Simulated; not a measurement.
Molecular dynamics of C$_{3}$H$_{6}$OS

The input (input.yaml):

```yaml
crystal:
  periodic: [false, false, false]
  atoms:
    - { symbol: C, position_ang: [-0.435436, 0.801417, -1.270767] }
    - { symbol: C, position_ang: [0.364648, -0.514451, -1.091589] }
    - { symbol: H, position_ang: [-1.505394, 0.645153, -1.037629] }
    - { symbol: H, position_ang: [-0.049344, 1.590979, -0.599065] }
    - { symbol: H, position_ang: [-0.36102, 1.16939, -2.311238] }
    - { symbol: H, position_ang: [1.433707, -0.357527, -1.328039] }
    - { symbol: H, position_ang: [-0.023062, -1.303196, -1.763093] }
    - { symbol: H, position_ang: [0.290814, -0.880724, -0.047933] }
    - { symbol: O, position_ang: [0.105844, 0.785067, 3.821091] }
    - { symbol: C, position_ang: [0.095983, -0.283623, 3.206459] }
    - { symbol: S, position_ang: [0.08326, -1.652486, 2.421803] }
magnetization:
  spin_polarized: true
basis:
  gaussian: { orbitals: STO-3G }
hamiltonian:
  xc: pbe
md:
  timestep: 3.0
  n_steps: 120
  ensemble: nve_milne
  temperature: 3000.0
  initial_velocities: maxwell_boltzmann
  seed: 19575
```

Run as:

```bash
$ dft run input.yaml --threads 1 --pin off --max-ram 2048MiB --backend cpu --events-out ev --progress --plain --runs-dir out
```

It starts from a relaxed structure.

Output, in part (warnings, one step line in 2):

```
md step     0: t =     0.00 fs  T =  3000.0 K  F+E_penalty+E_count = -15893.55685706 eV  E_kin = 3.490020 eV  conserved = -15890.06683709 eV  (24 SCF iters)
md step     2: t =     6.00 fs  T = 40188.1 K  F+E_penalty+E_count = -15884.40579843 eV  E_kin = 46.752436 eV  conserved = -15837.65336339 eV  (103 SCF iters)
md step     4: t =    12.00 fs  T = 57179.3 K  F+E_penalty+E_count = -15874.96229016 eV  E_kin = 66.519023 eV  conserved = -15808.44326776 eV  (37 SCF iters)
md step     6: t =    18.00 fs  T = 210568.7 K  F+E_penalty+E_count = -15861.25080323 eV  E_kin = 244.962938 eV  conserved = -15616.28786657 eV  (86 SCF iters)
md step     8: t =    24.00 fs  T = 353079.5 K  F+E_penalty+E_count = -15860.38055982 eV  E_kin = 410.751457 eV  conserved = -15449.00409603 eV  (743 SCF iters)
md step    10: t =    30.00 fs  T = 326879.0 K  F+E_penalty+E_count = -15857.08516575 eV  E_kin = 380.271399 eV  conserved = -15476.18875963 eV  (382 SCF iters)
md step    12: t =    36.00 fs  T = 272723.2 K  F+E_penalty+E_count = -15855.63929352 eV  E_kin = 317.269824 eV  conserved = -15537.39231829 eV  (297 SCF iters)
md step    14: t =    42.00 fs  T = 346151.9 K  F+E_penalty+E_count = -15855.43163646 eV  E_kin = 402.692313 eV  conserved = -15451.76217181 eV  (285 SCF iters)
md step    16: t =    48.00 fs  T = 325297.9 K  F+E_penalty+E_count = -15855.28863577 eV  E_kin = 378.432100 eV  conserved = -15475.87938458 eV  (384 SCF iters)
md step    18: t =    54.00 fs  T = 272335.2 K  F+E_penalty+E_count = -15855.27764236 eV  E_kin = 316.818442 eV  conserved = -15537.48204867 eV  (355 SCF iters)
md step    20: t =    60.00 fs  T = 346024.9 K  F+E_penalty+E_count = -15855.30474280 eV  E_kin = 402.544625 eV  conserved = -15451.78296627 eV  (339 SCF iters)
md step    22: t =    66.00 fs  T = 325278.4 K  F+E_penalty+E_count = -15855.28957707 eV  E_kin = 378.409339 eV  conserved = -15475.90308728 eV  (522 SCF iters)
md step    24: t =    72.00 fs  T = 272422.0 K  F+E_penalty+E_count = -15855.43094530 eV  E_kin = 316.919388 eV  conserved = -15537.53440574 eV  (462 SCF iters)
md step    26: t =    78.00 fs  T = 346115.9 K  F+E_penalty+E_count = -15855.42171043 eV  E_kin = 402.650496 eV  conserved = -15451.79406272 eV  (396 SCF iters)
md step    28: t =    84.00 fs  T = 325253.5 K  F+E_penalty+E_count = -15855.25247145 eV  E_kin = 378.380447 eV  conserved = -15475.89487330 eV  (418 SCF iters)
md step    30: t =    90.00 fs  T = 272297.2 K  F+E_penalty+E_count = -15855.30324791 eV  E_kin = 316.774223 eV  conserved = -15537.55187412 eV  (359 SCF iters)
md step    32: t =    96.00 fs  T = 346085.3 K  F+E_penalty+E_count = -15855.37542537 eV  E_kin = 402.614834 eV  conserved = -15451.78343992 eV  (361 SCF iters)
md step    34: t =   102.00 fs  T = 325250.1 K  F+E_penalty+E_count = -15855.25447765 eV  E_kin = 378.376391 eV  conserved = -15475.90093581 eV  (399 SCF iters)
md step    36: t =   108.00 fs  T = 272332.4 K  F+E_penalty+E_count = -15855.36511550 eV  E_kin = 316.815209 eV  conserved = -15537.57275569 eV  (389 SCF iters)
md step    38: t =   114.00 fs  T = 346143.5 K  F+E_penalty+E_count = -15855.44263776 eV  E_kin = 402.682567 eV  conserved = -15451.78291979 eV  (345 SCF iters)
md step    40: t =   120.00 fs  T = 325277.7 K  F+E_penalty+E_count = -15855.26690970 eV  E_kin = 378.408545 eV  conserved = -15475.88121392 eV  (255 SCF iters)
md step    42: t =   126.00 fs  T = 272240.2 K  F+E_penalty+E_count = -15855.25887376 eV  E_kin = 316.707892 eV  conserved = -15537.57383043 eV  (260 SCF iters)
md step    44: t =   132.00 fs  T = 346132.2 K  F+E_penalty+E_count = -15855.41564026 eV  E_kin = 402.669383 eV  conserved = -15451.76910602 eV  (292 SCF iters)
md step    46: t =   138.00 fs  T = 325316.6 K  F+E_penalty+E_count = -15855.31342963 eV  E_kin = 378.453802 eV  conserved = -15475.88247625 eV  (231 SCF iters)
md step    48: t =   144.00 fs  T = 272253.6 K  F+E_penalty+E_count = -15855.28725206 eV  E_kin = 316.723462 eV  conserved = -15537.58663848 eV  (279 SCF iters)
md step    50: t =   150.00 fs  T = 346136.1 K  F+E_penalty+E_count = -15855.43114016 eV  E_kin = 402.674011 eV  conserved = -15451.77997782 eV  (276 SCF iters)
md step    52: t =   156.00 fs  T = 325341.1 K  F+E_penalty+E_count = -15855.31464260 eV  E_kin = 378.482345 eV  conserved = -15475.85514684 eV  (312 SCF iters)
md step    54: t =   162.00 fs  T = 272211.2 K  F+E_penalty+E_count = -15855.23774836 eV  E_kin = 316.674220 eV  conserved = -15537.58637683 eV  (275 SCF iters)
md step    56: t =   168.00 fs  T = 346111.2 K  F+E_penalty+E_count = -15855.38142063 eV  E_kin = 402.644953 eV  conserved = -15451.75931663 eV  (307 SCF iters)
md step    58: t =   174.00 fs  T = 325395.7 K  F+E_penalty+E_count = -15855.38050697 eV  E_kin = 378.545809 eV  conserved = -15475.85754665 eV  (280 SCF iters)
md step    60: t =   180.00 fs  T = 272204.9 K  F+E_penalty+E_count = -15855.24129240 eV  E_kin = 316.666895 eV  conserved = -15537.59724601 eV  (285 SCF iters)
md step    62: t =   186.00 fs  T = 346148.3 K  F+E_penalty+E_count = -15855.42427622 eV  E_kin = 402.688149 eV  conserved = -15451.75897609 eV  (253 SCF iters)
md step    64: t =   192.00 fs  T = 325386.8 K  F+E_penalty+E_count = -15855.35845855 eV  E_kin = 378.535471 eV  conserved = -15475.84583670 eV  (252 SCF iters)
md step    66: t =   198.00 fs  T = 272187.1 K  F+E_penalty+E_count = -15855.21131522 eV  E_kin = 316.646146 eV  conserved = -15537.58801817 eV  (299 SCF iters)
md step    68: t =   204.00 fs  T = 346093.1 K  F+E_penalty+E_count = -15855.34999786 eV  E_kin = 402.623952 eV  conserved = -15451.74889451 eV  (245 SCF iters)
md step    70: t =   210.00 fs  T = 325465.6 K  F+E_penalty+E_count = -15855.43956488 eV  E_kin = 378.627152 eV  conserved = -15475.83526183 eV  (277 SCF iters)
md step    72: t =   216.00 fs  T = 272202.2 K  F+E_penalty+E_count = -15855.23731008 eV  E_kin = 316.663656 eV  conserved = -15537.59650258 eV  (279 SCF iters)
md step    74: t =   222.00 fs  T = 346091.6 K  F+E_penalty+E_count = -15855.34880392 eV  E_kin = 402.622193 eV  conserved = -15451.74945945 eV  (243 SCF iters)
md step    76: t =   228.00 fs  T = 325446.6 K  F+E_penalty+E_count = -15855.40764126 eV  E_kin = 378.605009 eV  conserved = -15475.82548059 eV  (258 SCF iters)
md step    78: t =   234.00 fs  T = 272204.2 K  F+E_penalty+E_count = -15855.23489784 eV  E_kin = 316.665995 eV  conserved = -15537.59175142 eV  (323 SCF iters)
md step    80: t =   240.00 fs  T = 346049.5 K  F+E_penalty+E_count = -15855.29809129 eV  E_kin = 402.573238 eV  conserved = -15451.74770254 eV  (269 SCF iters)
Error: SIGTERM received: run cancelled behind 3428 evaluations of the mean field
```

The run was cut off at its time limit. The conserved energy changed by up to 43000 meV per atom, so the integration failed: the time step of 3 fs is too long for the fastest motions that this run met, and the later frames carry no physical meaning.

Parted: C1–C2 1.55 → 31.14 Å, C1–H3 1.11 → 377.48 Å, C1–H4 1.11 → 245.39 Å, C1–H5 1.11 → 141.92 Å, C2–H6 1.11 → 87.69 Å, C2–H7 1.11 → 205.64 Å. It ends as C + C + COS + H + H + H + H + H + H. Pairs count as bonded within 1.25 times the sum of covalent radii (0.12 Å more for H–H).

Last frame:

```xyz
11
Properties=species:S:1:pos:R:3
C 37.334 2.774 5.465
C 10.324 18.272 5.726
H -313.887 -111.909 -71.866
H -150.810 127.397 101.823
H -13.098 45.667 -120.072
H 76.129 -28.614 -28.337
H -67.156 -100.243 -143.400
H -114.593 -220.637 109.556
O 0.127 -0.904 4.236
C 0.273 -0.309 3.151
S 0.462 0.515 1.724
```

The run took 9.6 min on 1 CPU thread of a shared host.
